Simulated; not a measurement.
## Rock-salt YN

These are Hartree–Fock (plane waves, PAW) values and carry that method's errors.

Numerical settings: plane-wave cutoff 520 eV, 10×10×10 k mesh, scalar-relativistic PAW data made under PBE.

Cell (relaxed at this level):

```xyz
2
Lattice="0.0000 2.4807 2.4807 2.4807 0.0000 2.4807 2.4807 2.4807 0.0000" Properties=species:S:1:pos:R:3 pbc="T T T"
Y      0.0000     0.0000     0.0000
N      2.4807     2.4807     2.4807
```

* **elastic constant C11**: 310 GPa
* **elastic constant C12**: 101 GPa
* **elastic constant C44**: 155 GPa
* **Voigt–Reuss–Hill bulk modulus**: 171 GPa
* **polycrystal shear modulus (Hill average)**: 132 GPa
* **Young modulus**: 315 GPa
* **Poisson ratio**: 0.193

Note: the run passed through a metallic state, so it can have ended on another state than the lowest.

Elastic constants are with the ions relaxed.

Static lattice: no zero-point or thermal effects.

Cost on a shared machine: very roughly 50 core-minutes.

The program is a quantum-chemistry and plane-wave code.
